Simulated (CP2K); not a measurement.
# B3LYP/6-31G(d) (spherical functions) run of BSiH5 (SMILES B[SiH3])

What is the energy change on altering one bond length of BSiH5 at B3LYP/6-31G* (spherical functions)? 

Program for the calculation: CP2K 2026.2.

3 further runs of the same task are left out: 1 that didn't finish, 2 set aside as unsound or not needed.

## 1. The system as given

BSiH5 has 7 atoms, charge 0, and is taken as a singlet. As SMILES, `B[SiH3]`. Geometry: relaxed at PBE0-D4/def2-TZVP.

Bond lengths: B1–Si2 2.010 Å, B1–H3 1.196 Å, B1–H4 1.195 Å, Si2–H5 1.492 Å, Si2–H6 1.492 Å, Si2–H7 1.487 Å. Angles: B1–Si2–H5 108.8°, B1–Si2–H6 108.8°, B1–Si2–H7 115.1°, Si2–B1–H3 118.9°, Si2–B1–H4 123.6°, H5–Si2–H6 107.3°, H5–Si2–H7 108.3°, H6–Si2–H7 108.3°, H3–B1–H4 117.5°.

## 2. The energy at B3LYP/6-31G(d) (spherical functions)

molecule.inp reads:

```
&GLOBAL
  PROJECT_NAME molecule
  RUN_TYPE ENERGY
  PRINT_LEVEL MEDIUM
&END

&FORCE_EVAL
  METHOD Quickstep
  &DFT
    BASIS_SET_FILE_NAME ./6_31gs.basis
    POTENTIAL_FILE_NAME POTENTIAL
    ! Quickstep
    &QS
      METHOD GAPW
      EPS_DEFAULT 1.0E-10
    &END
    &MGRID
      CUTOFF 280
      REL_CUTOFF 50
      NGRIDS 4
    &END
    ! no periodic images
    &POISSON
      PERIODIC NONE
      POISSON_SOLVER MULTIPOLE
    &END
    ! self-consistent field
    &SCF
      SCF_GUESS ATOMIC
      EPS_SCF 1.0E-07
      MAX_SCF 150
      ADDED_MOS 10
      &DIAGONALIZATION
        ALGORITHM STANDARD
      &END
      &MIXING
        METHOD DIRECT_P_MIXING
        ALPHA 0.4
      &END
    &END
    &XC
      &XC_FUNCTIONAL
        &HYB_GGA_XC_B3LYP
        &END
      &END
      &HF
        FRACTION 0.2
        &SCREENING
          EPS_SCHWARZ 1.0E-10
        &END
        &MEMORY
          MAX_MEMORY 1050
        &END
      &END
    &END
    &PRINT
      &MOMENTS
        PERIODIC F
        REFERENCE COM
        MAX_MOMENT 1
      &END
      &MO ON
        ENERGIES T
        OCCUPATION_NUMBERS T
        NDIGITS 6
        &EACH
          QS_SCF 0
        &END
        ADD_LAST NUMERIC
      &END
      &LOWDIN ON
      &END
      &HIRSHFELD OFF
      &END
    &END
  &END
  &SUBSYS
    ! box in angstrom
    &CELL
      ABC 9.6 10.4 9.4
      PERIODIC NONE
    &END
    &COORD
      B     -0.043200    -1.189000     0.204300
      Si     0.089100     0.785300    -0.148500
      H     -1.126000    -1.690600     0.290100
      H      0.906400    -1.902500     0.335400
      H     -0.616000     1.093400    -1.427200
      H     -0.623600     1.516700     0.939600
      H      1.474500     1.318800    -0.239500
    &END
    &TOPOLOGY
      &CENTER_COORDINATES
      &END
    &END
    &KIND B
      BASIS_SET 6-31Gs
      POTENTIAL ALL
      LEBEDEV_GRID 194
      RADIAL_GRID 100
    &END
    &KIND Si
      BASIS_SET 6-31Gs
      POTENTIAL ALL
      LEBEDEV_GRID 194
      RADIAL_GRID 100
    &END
    &KIND H
      BASIS_SET 6-31Gs
      POTENTIAL ALL
      LEBEDEV_GRID 194
      RADIAL_GRID 100
    &END
  &END
&END
```

On the command line:

```sh
$ OMP_NUM_THREADS=1 cp2k.psmp -i molecule.inp > molecule.out 2>&1
```

The program printed:

```text
CP2K| version string:                                       CP2K version 2026.2
[...]
 GLOBAL| Method name                                                        CP2K
[...]
 GLOBAL| Run type                                                         ENERGY
[...]
 DFT| Spin restricted Kohn-Sham (RKS) calculation                            RKS
 DFT| Multiplicity                                                             1
[...]
 DFT| Charge                                                                   0
[...]
 FUNCTIONAL| HYB_GGA_XC_B3LYP:
[...]
 QS| Method:                                                                GAPW
[...]
 QS| Density cutoff [a.u.]:                                                140.0
[...]
 QS| Relative density cutoff [a.u.]:                                        25.0
[...]
                             - Atoms:                                          7
[...]
                             - Spherical basis functions:                     42
[...]
 Number of electrons:                                                         24
[...]
     1 P_Mix/Diag. 0.40E+00    2.2     0.71144900      -317.2592803582 -3.17E+02
[...]
    13 DIIS/Diag.  0.62E-07    1.0     0.00000004      -317.3024577208  5.68E-14
  *** SCF run converged in    13 steps ***
[...]
  Overlap energy of the core charge distribution:               0.00001008148405
  Self energy of the core charge distribution:               -148.96511484788141
  Core Hamiltonian energy:                                   -165.89706456493747
  Hartree energy:                                              44.81191899723103
  Exchange-correlation energy:                                 -7.04988417378404
  Hartree-Fock Exchange energy:                                -5.19727501787693
[...]
                     Mulliken Population Analysis
 #  Atom  Element  Kind  Atomic population                           Net charge
       1     B        1          5.036472                             -0.036472
       2     Si       2         13.809271                              0.190729
       3     H        3          0.993732                              0.006268
       4     H        3          0.990022                              0.009978
       5     H        3          1.055001                             -0.055001
       6     H        3          1.055036                             -0.055036
       7     H        3          1.060466                             -0.060466
 # Total charge                             24.000000                  0.000000
[...]
  Dipole moment [Debye]
    X=  0.1899535E-02 Y= -0.4334153E+00 Z=  0.7640205E-01  Total=      0.4401019
 ENERGY| Total FORCE_EVAL ( QS ) energy [hartree]           -317.302457720753864
[...]
```

It took 15 s on 1 thread of Arm Neoverse V2, shared host; peak memory 0.54 GiB.

## 3. The distorted shape, same level

qs.inp reads:

```
&GLOBAL
   PROJECT qs
   RUN_TYPE ENERGY
   PRINT_LEVEL MEDIUM
&END
&FORCE_EVAL
   METHOD QUICKSTEP
   &DFT
      BASIS_SET_FILE_NAME ./6_31gs.basis
      POTENTIAL_FILE_NAME POTENTIAL
      ! Quickstep
      &QS
         METHOD GAPW
         EPS_DEFAULT 1.0E-10
      &END
      &MGRID
         CUTOFF 280
         REL_CUTOFF 50
         NGRIDS 4
      &END
      ! no periodic images
      &POISSON
         PERIODIC NONE
         POISSON_SOLVER MULTIPOLE
      &END
      ! self-consistent field
      &SCF
         SCF_GUESS ATOMIC
         EPS_SCF 1.0E-07
         MAX_SCF 150
         ADDED_MOS 10
         &DIAGONALIZATION
            ALGORITHM STANDARD
         &END
         &MIXING
            METHOD DIRECT_P_MIXING
            ALPHA 0.4
         &END
      &END
      ! exchange and correlation
      &XC
         &XC_FUNCTIONAL
            &HYB_GGA_XC_B3LYP
            &END
         &END
         &HF
            FRACTION 0.2
            &SCREENING
               EPS_SCHWARZ 1.0E-10
            &END
            &MEMORY
               MAX_MEMORY 1050
            &END
         &END
      &END
      &PRINT
         &MOMENTS
            PERIODIC F
            REFERENCE COM
            MAX_MOMENT 1
         &END
         &MO ON
            ENERGIES T
            OCCUPATION_NUMBERS T
            NDIGITS 6
            &EACH
               QS_SCF 0
            &END
            ADD_LAST NUMERIC
         &END
         &LOWDIN ON
         &END
         &HIRSHFELD OFF
         &END
      &END
   &END
   ! atoms, cell and kinds
   &SUBSYS
      ! vacuum box
      &CELL
         ABC 9.8 10.4 9.4
         PERIODIC NONE
      &END
      &COORD
         UNIT bohr
         B     -0.4744063    -2.3981343     0.4118696
         Si    -0.2243955     1.3327520    -0.2548258
         H     -2.5206017    -3.3460209     0.5740081
         H      1.3200776    -3.7464539     0.6596127
         H     -1.5568414     1.9149766    -2.6712186
         H     -1.5712033     2.7148977     1.8013852
         H      2.7864012     2.4921708    -0.4525894
      &END
      &TOPOLOGY
         &CENTER_COORDINATES
         &END
      &END
      &KIND B
         BASIS_SET 6-31Gs
         POTENTIAL ALL
         LEBEDEV_GRID 194
         RADIAL_GRID 100
      &END
      &KIND Si
         BASIS_SET 6-31Gs
         POTENTIAL ALL
         LEBEDEV_GRID 194
         RADIAL_GRID 100
      &END
      &KIND H
         BASIS_SET 6-31Gs
         POTENTIAL ALL
         LEBEDEV_GRID 194
         RADIAL_GRID 100
      &END
   &END
&END
```

On the command line:

```sh
$ OMP_NUM_THREADS=1 cp2k.psmp qs.inp > qs.out
```

The program printed:

```text
CP2K| version string:                                       CP2K version 2026.2
[...]
 GLOBAL| Method name                                                        CP2K
[...]
 GLOBAL| Run type                                                         ENERGY
[...]
 DFT| Spin restricted Kohn-Sham (RKS) calculation                            RKS
 DFT| Multiplicity                                                             1
[...]
 DFT| Charge                                                                   0
[...]
 FUNCTIONAL| HYB_GGA_XC_B3LYP:
[...]
 QS| Method:                                                                GAPW
[...]
 QS| Density cutoff [a.u.]:                                                140.0
[...]
 QS| Relative density cutoff [a.u.]:                                        25.0
[...]
                             - Atoms:                                          7
[...]
                             - Spherical basis functions:                     42
[...]
 Number of electrons:                                                         24
[...]
     1 P_Mix/Diag. 0.40E+00    2.2     0.70822181      -317.2015953720 -3.17E+02
[...]
    13 DIIS/Diag.  0.50E-07    1.0     0.00000003      -317.2905571852 -2.27E-13
  *** SCF run converged in    13 steps ***
[...]
  Overlap energy of the core charge distribution:               0.00001005145419
  Self energy of the core charge distribution:               -148.96511484788141
  Core Hamiltonian energy:                                   -165.99614397543112
  Hartree energy:                                              44.90728014560208
  Exchange-correlation energy:                                 -7.01602692022770
  Hartree-Fock Exchange energy:                                -5.18676557550325
[...]
                     Mulliken Population Analysis
 #  Atom  Element  Kind  Atomic population                           Net charge
       1     B        1          5.035299                             -0.035299
       2     Si       2         13.795155                              0.204845
       3     H        3          0.991303                              0.008697
       4     H        3          0.985796                              0.014204
       5     H        3          1.051076                             -0.051076
       6     H        3          1.051100                             -0.051100
       7     H        3          1.090271                             -0.090271
 # Total charge                             24.000000                 -0.000000
[...]
  Dipole moment [Debye]
    X= -0.3603774E+00 Y= -0.6084895E+00 Z=  0.1065310E+00  Total=      0.7151785
 ENERGY| Total FORCE_EVAL ( QS ) energy [hartree]           -317.290557185163834
[...]
```

Run time: 15 s. Hardware: 1 thread of Arm Neoverse V2, shared host; peak memory 0.54 GiB.

## 4. Summary of results

At B3LYP/6-31G* (spherical functions):

| quantity | value |
| --- | --- |
| first shape: total energy | -317.30246 Eh |
| first shape: dipole moment | 0.44 D |
| first shape: HOMO energy | -8.13 eV |
| first shape: LUMO energy | -2.36 eV |
| first shape: HOMO–LUMO gap | 5.77 eV |
| distorted shape: total energy | -317.29056 Eh |
| distorted shape: dipole moment | 0.72 D |
| distorted shape: HOMO energy | -8.18 eV |
| distorted shape: LUMO energy | -2.44 eV |
| distorted shape: HOMO–LUMO gap | 5.74 eV |
| energy change with the Si2–H7 bond stretched from 1.487 to 1.711 Å | 0.324 eV |

With the Si2–H7 bond stretched from 1.487 to 1.711 Å the energy rises by 0.32 eV (31.2 kJ/mol). The first shape isn't relaxed at this level, so the change isn't measured from a minimum.
